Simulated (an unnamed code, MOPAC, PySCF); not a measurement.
System: HS, charge 0, multiplicity 2. SMILES: [SH]
Geometry: optimised at B3LYP-D3(BJ)/def2-TZVP (unnamed code).

Wanted: vertical electron affinity to the singlet, in eV. Set-up: no spin-orbit coupling; non-relativistic; UHF or UKS for open shells; 6-311+G** with 5d, 6d on Na to Ar in the unnamed code; each state is the SCF solution reached for its charge and spin; frozen cores in correlated levels. CBS(X,Y): correlation extrapolated as X^-3; Hartree-Fock from the larger set. First-principles rows: single points at B3LYP-D3(BJ) geometries (unnamed code). Semi-empirical rows: differences of heats of formation at the shared geometry for vertical values.

```json
[
 {"species": "charge -1, singlet", "coefficient": "-1", "E at B3LYP/6-311+G** (unnamed code), Eh": "-398.85927", "E at M06-2X/def2-TZVPD (PySCF), Eh": "-398.81682", "heat of formation at MNDO (MOPAC), kcal/mol": "7.89"},
 {"species": "charge 0, doublet", "coefficient": "+1", "E at B3LYP/6-311+G** (unnamed code), Eh": "-398.77333", "E at M06-2X/def2-TZVPD (PySCF), Eh": "-398.73191", "heat of formation at MNDO (MOPAC), kcal/mol": "38.08"}
]
```

Coupled cluster (unnamed code) is a level with limits of its own, used here on species with T1 under 0.025 (0.045 for open shells) and stable references: CCSD(T)/CBS(aug-cc-pV(T+d)Z,aug-cc-pV(Q+d)Z). Value to compare with, CCSD(T)/CBS(aug-cc-pV(T+d)Z,aug-cc-pV(Q+d)Z) (unnamed code): 2.36 eV. 1 Eh = 27.2114 eV and 1 eV = 23.0605 kcal/mol.

Q: Work the quantity out at each level, and compare with CCSD(T)/CBS(aug-cc-pV(T+d)Z,aug-cc-pV(Q+d)Z) (unnamed code).

A: 
- B3LYP/6-311+G**: the sum of coefficient times E is 0.08594 Eh, or 2.339 eV. Result: 2.34 eV. Its difference against CCSD(T)/CBS(aug-cc-pV(T+d)Z,aug-cc-pV(Q+d)Z) (unnamed code) is -0.02 eV.
- M06-2X/def2-TZVPD: the sum of coefficient times E is 0.08491 Eh, or 2.311 eV. Result: 2.31 eV. Its difference against CCSD(T)/CBS(aug-cc-pV(T+d)Z,aug-cc-pV(Q+d)Z) (unnamed code) is -0.05 eV.
- MNDO: the sum of coefficient times heat of formation is 30.19 kcal/mol, or 1.31 eV. Its difference against CCSD(T)/CBS(aug-cc-pV(T+d)Z,aug-cc-pV(Q+d)Z) (unnamed code) is -1.05 eV.
